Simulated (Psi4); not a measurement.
**C2HClO (chloroketene) at B97-2-D3(BJ)+ATM/6-311++G(3df,3pd) (density fitting)**

What is the vertical ionisation energy of C2HClO (chloroketene) at B97-2-D3(BJ)+ATM/6-311++G(3df,3pd) (density fitting)? 

Program for the calculation: Psi4 1.11.

## (1) The system as given

C2HClO has 5 atoms, charge 0, and is taken as a singlet. SMILES: `O=C=CCl`. Geometry: relaxed at GFN2-xTB.

Bond lengths: O1–C2 1.160 Å, C2–C3 1.296 Å, C3–Cl4 1.746 Å, C3–H5 1.073 Å. Angles: O1–C2–C3 179.7°, C2–C3–Cl4 120.4°, C2–C3–H5 123.6°, Cl4–C3–H5 116.0°.

## (2) Energy and gradient at B97-2-D3(BJ)+ATM/6-311++G(3df,3pd) (density fitting)

Input file c2hclo.py:

```python
import psi4

psi4.set_memory(1600000000)
psi4.set_num_threads(1)
psi4.core.set_output_file('psi4.out', False)

m = psi4.geometry("""
0 1
O      0.212570    -1.434900     1.384340
C      0.154580    -0.588670     0.593030
C      0.096510     0.357620    -0.290870
Cl    -1.395610     0.686590    -1.135730
H      0.931950     0.979370    -0.550760
""")

psi4.set_options({
    'basis': '6-311++G(3df,3pd)',
    'scf_type': 'df',
})

energy_value = psi4.gradient("b97-2-d3bjatm")
print('gradient / Eh bohr^-1')
print(energy_value.np.round(6))
```

The run is started by

```
$ python c2hclo.py
```

psi4.out:

```text
[...]
  Running in c1 symmetry.
[...]
  Nuclear repulsion =  127.387468264722742
[...]
  Multiplicity = 1
[...]
  Nalpha       = 19
  Nbeta        = 19
[...]
    Number of basis functions: 182
[...]
   @DF-RKS iter   1:  -612.05644000728546   -2.23797e-01   3.64921e-03 DIIS/ADIIS
[...]
   @DF-RKS iter  12:  -612.25035063080975   -3.18323e-12   3.95412e-09 DIIS
[...]
    Orbital Energies [Eh]
    ---------------------
    Doubly Occupied:
       1A   -101.585324     2A    -19.227780     3A    -10.325112
       4A    -10.255792     5A     -9.527572     6A     -7.282681
       7A     -7.272331     8A     -7.272003     9A     -1.153457
      10A     -0.900583    11A     -0.775118    12A     -0.570585
      13A     -0.530531    14A     -0.499437    15A     -0.482611
      16A     -0.435739    17A     -0.373605    18A     -0.338001
      19A     -0.251853
[...]
  @DF-RKS Final Energy:  -612.25035063080975
   => Energetics <=
    Nuclear Repulsion Energy =            127.3874682647227417
    One-Electron Energy =               -1094.1547057521784154
    Two-Electron Energy =                 392.7924999120748453
    DFT Exchange-Correlation Energy =     -38.2627807746134252
    Empirical Dispersion Energy =          -0.0128322808153378
    VV10 Nonlocal Energy =                  0.0000000000000000
    Total Energy =                       -612.2503506308096348
[...]
 Multipole Moments:
 ------------------------------------------------------------------------------------
     Multipole            Electronic (a.u.)      Nuclear  (a.u.)        Total (a.u.)
 ------------------------------------------------------------------------------------
 L = 1.  Multiply by 2.5417464519 to convert [e a0] to [Debye]
 Dipole X            :         -1.7628571            2.1669285            0.4040713
 Dipole Y            :          0.0092172            0.2829646            0.2921817
 Dipole Z            :         -0.6527841            0.5351395           -0.1176445
 Magnitude           :                                                    0.5123320
[...]
  -Total Gradient:
     Atom            X                  Y                   Z
    ------   -----------------  -----------------  -----------------
       1        0.000603392547    -0.005878137601     0.005515256889
       2       -0.001150684440     0.016934635029    -0.015738067412
       3        0.011893785602    -0.016464121401     0.019279595706
       4       -0.008751974289     0.003998446281    -0.006832962858
       5       -0.002565919389     0.001440058644    -0.002240651840
[...]
```

Standard output:

```text
gradient / Eh bohr^-1
[[ 0.000603 -0.005878  0.005515]
 [-0.001151  0.016935 -0.015738]
 [ 0.011894 -0.016464  0.01928 ]
 [-0.008752  0.003998 -0.006833]
 [-0.002566  0.00144  -0.002241]]
```

Wall time 9.9 s (1 thread of Intel Xeon 6975P-C (Granite Rapids), shared host); peak memory 0.82 GiB.

## (3) The doublet cation at the same level

Input file input.inp:

```
memory 1600 MB

molecule {
  1 2
  O      0.212570    -1.434900     1.384340
  C      0.154580    -0.588670     0.593030
  C      0.096510     0.357620    -0.290870
  Cl    -1.395610     0.686590    -1.135730
  H      0.931950     0.979370    -0.550760
}

set basis 6-311++G(3df,3pd)
set reference uks
set scf_type df

E = gradient("b97-2-d3bjatm")
print_variables()
```

The run is started by

```
$ psi4 -n 1 input.inp input.out
```

input.out:

```text
[...]
  Running in c1 symmetry.
[...]
  Nuclear repulsion =  127.387468264722742
[...]
  Multiplicity = 2
[...]
  Nalpha       = 19
  Nbeta        = 18
[...]
    Number of basis functions: 182
[...]
   @DF-UKS iter   1:  -611.70970794171683    1.22935e-01   3.40729e-03 ADIIS/DIIS
[...]
   @DF-UKS iter  15:  -611.90478876243731   -1.08002e-11   9.70120e-09 DIIS
[...]
   @S^2 Observed:                7.560232179E-01
[...]
    Orbital Energies [Eh]
    ---------------------
    Alpha Occupied:
       1A   -101.865663     2A    -19.526672     3A    -10.615205
       4A    -10.568244     5A     -9.804533     6A     -7.559279
       7A     -7.553769     8A     -7.547152     9A     -1.434541
      10A     -1.183806    11A     -1.067890    12A     -0.842874
      13A     -0.802570    14A     -0.770931    15A     -0.768369
      16A     -0.703164    17A     -0.651291    18A     -0.590519
      19A     -0.544919
    Alpha Virtual:
      20A     -0.352432    21A     -0.242100    22A     -0.217922
      23A     -0.159999    24A     -0.122420    25A     -0.111583
[...]
  @DF-UKS Final Energy:  -611.90478876243731
   => Energetics <=
    Nuclear Repulsion Energy =            127.3874682647227417
    One-Electron Energy =               -1083.7165401977267720
    Two-Electron Energy =                 382.4118151432040236
    DFT Exchange-Correlation Energy =     -37.9746996918220248
    Empirical Dispersion Energy =          -0.0128322808153378
    VV10 Nonlocal Energy =                  0.0000000000000000
    Total Energy =                       -611.9047887624373061
[...]
 Multipole Moments:
 ------------------------------------------------------------------------------------
     Multipole            Electronic (a.u.)      Nuclear  (a.u.)        Total (a.u.)
 ------------------------------------------------------------------------------------
 L = 1.  Multiply by 2.5417464519 to convert [e a0] to [Debye]
 Dipole X            :         -1.3840978            2.1669285            0.7828306
 Dipole Y            :          0.0177767            0.2829646            0.3007413
 Dipole Z            :         -0.5221614            0.5351395            0.0129781
 Magnitude           :                                                    0.8387118
[...]
  -Total Gradient:
     Atom            X                  Y                   Z
    ------   -----------------  -----------------  -----------------
       1        0.003334990369    -0.051329409019     0.047881624136
       2       -0.003298138380     0.104082659430    -0.095889957954
       3        0.048476267733    -0.063010536106     0.075037702245
       4       -0.040592988188     0.012801155082    -0.026474464683
       5       -0.007893789413    -0.002514137014    -0.000571534420
[...]
```

Run time: 16 s. Hardware: 1 thread of Intel Xeon 6975P-C (Granite Rapids), shared host; peak memory 0.81 GiB.

## (4) Summary of results

At B97-2-D3(BJ)+ATM/6-311++G(3df,3pd) (density fitting):

| quantity | value |
| --- | --- |
| singlet C2HClO: total energy | -612.25035 Eh |
| singlet C2HClO: dipole moment | 1.30 D |
| singlet C2HClO: HOMO energy | -6.85 eV |
| singlet C2HClO: LUMO energy | -2.31 eV |
| singlet C2HClO: HOMO–LUMO gap | 4.54 eV |
| singlet C2HClO: dispersion energy | -33.69 kJ/mol |
| singlet C2HClO: largest force on an atom | 1.440 eV/Å |
| doublet cation: total energy | -611.90479 Eh |
| doublet cation: HOMO energy (highest over α and β) | -14.83 eV |
| doublet cation: LUMO energy (lowest over α and β) | -11.98 eV |
| doublet cation: dispersion energy | -33.69 kJ/mol |
| doublet cation: ⟨S²⟩ | 0.756 |
| doublet cation: largest force on an atom | 7.279 eV/Å |
| vertical ionisation energy (to the doublet cation) | 9.403 eV |

What this shows: Removing an electron at fixed nuclei costs 9.40 eV (217 kcal/mol). The largest force (singlet C2HClO) is 1.44 eV/Å: the shape isn't a stationary point for this species at this level. −ε(HOMO) before ionisation, 6.85 eV, is 2.55 eV below this ionisation energy.
